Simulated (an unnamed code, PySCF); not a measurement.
Stretching the O2–H6 bond in CH4O (SMILES CO) (multiplicity 1 held, fragments rigid). Energies count from the point at 0.962 Å.
Geometry at that point (charge 0, multiplicity 1):
```xyz
6

C     -0.6298     0.1547     0.1504
O      0.6788    -0.2477    -0.2292
H     -0.7986     0.0500     1.2280
H     -1.3246    -0.5022    -0.3709
H     -0.8462     1.1881    -0.1429
H      1.3172     0.3169     0.2173
```

U- levels take the lowest unrestricted solution at each point, which mixes spins at long bonds. Active spaces are followed from a long bond inwards. Curves can end on different states.

Frozen-core correlation. Rows in 3-21G, 6-31G* carry no dispersion term and start afresh at each structure (6-31G* with six Cartesian d functions). MP2/6-31G* freezes PySCF's default core.

The values were computed with the unnamed code (Gaussian basis) for Hartree–Fock, density functionals and correlated methods; PySCF for 3-21G rows, 6-31G* rows. Each number belongs to the level named beside it.

Other levels give for the energy at R = 3.079 Å: U-PBE/cc-pVTZ 107.35; U-B3LYP/cc-pVTZ 107.92; U-wB97X-V/cc-pVTZ 109.36; FIC-MRCISD+Q on CASSCF(4,3)/cc-pVTZ 110.06 kcal/mol.

Common cheap choices:

```csv
level,energy at R = 3.079 Å (kcal/mol)
R-HF/3-21G,212.86
R-HF/6-31G*,211.50
U-HF/6-31G*,73.38
R-B3LYP/6-31G*,150.77
R-MP2/6-31G*,119.86
```

Doubts at one or more of the structures used: a restricted determinant that unrestricted orbitals would lower (R-HF/3-21G, R-HF/6-31G*, R-B3LYP/6-31G*, R-MP2/6-31G*); a spin-contaminated determinant (U-HF/6-31G*, U-PBE/cc-pVTZ, U-B3LYP/cc-pVTZ, U-wB97X-V/cc-pVTZ); active orbitals that take no part (FIC-MRCISD+Q on CASSCF(4,3)/cc-pVTZ).

The unnamed code is an electronic-structure program.
